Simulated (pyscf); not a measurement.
**Elimination: H₂P–PH₂ → HP=PH + hydrogen (H₂)**

Gas phase, singlet surface, charge 0. Bonds broken: P1–H3, P2–H5. Bonds formed: H3–H5. PySCF, gas phase, ωB97X-D3(BJ)/def2-SVP geometries.

Transition state (Å):

```xyz
6

P     -1.6538     0.0271    -1.2849
P     -1.0622     1.2606     0.4291
H     -0.5855    -1.0349    -0.0046
H     -2.2046    -1.0910    -0.6133
H     -0.6914    -0.6474     0.7895
H      0.2577     0.7914     0.6345
```

One imaginary mode, 1308i cm⁻¹; descent along it reached the two sides named.

```json
[
 {"bond": "P1–H3", "change": "breaks", "reactant side (Å)": "1.423", "saddle": "1.977", "product side": "3.9"},
 {"bond": "P2–H5", "change": "breaks", "reactant side (Å)": "1.423", "saddle": "1.977", "product side": "3.9"},
 {"bond": "H3–H5", "change": "forms", "reactant side (Å)": "2.7", "saddle": "0.890", "product side": "0.760"}
]
```

Electronic energies relative to the anti conformer of H₂P–PH₂, with separate trans-HP=PH and H₂ as products and a spin-restricted saddle (kJ/mol):

| level | barrier | reaction energy | reverse barrier |
|---|---|---|---|
| ωB97X-D3(BJ)/def2-TZVP | 421.9 | +134.1 | 287.8 |
| PBE/def2-TZVP | 355.4 | +113.3 | 242.1 |
| r²SCAN/def2-TZVP | 385.0 | +119.8 | 265.3 |
| B3LYP-D3(BJ)/def2-TZVP | 384.7 | +115.3 | 269.4 |
| PBE0-D3(BJ)/def2-TZVP | 391.8 | +131.3 | 260.6 |
| M06-2X/def2-TZVP | 398.9 | +115.0 | 284.0 |
| ωB97M-D3(BJ)/def2-TZVP | 399.1 | +123.0 | 276.1 |
| HF/def2-TZVP | 501.1 | +134.9 | 366.2 |

With ωB97M-D3(BJ)/def2-TZVP energies and thermal terms (ideal gas, 1 atm, RRHO with modes under 100 cm⁻¹ raised to 100, one conformer, R ln 2 for chiral ones without a mode under 150 cm⁻¹), in kJ/mol:

| T (K) | ΔH‡ | ΔG‡ | ΔH | ΔG |
|---|---|---|---|---|
| 298 | 385.2 | 384.7 | +109.3 | +77.4 |
| 600 | 384.3 | 384.6 | +111.4 | +44.0 |
| 900 | 383.6 | 384.9 | +110.9 | +10.3 |
| 1200 | 382.5 | 385.5 | +108.8 | -23.0 |

The same reactants have a lower exit, to PH₂• + PH₂• (no saddle counted: cutting one bond costs +260.2 kJ/mol at ωB97M-D3(BJ)/def2-TZVP, against +399.1 kJ/mol here). This is the saddle that the search found; another between the same sides may lie lower. The restricted solution at the saddle is unstable towards spin polarisation, so a spin-polarised one lies lower there. Biradical character is likely, and the barriers above, all from restricted solutions, are less safe than the reaction energies.
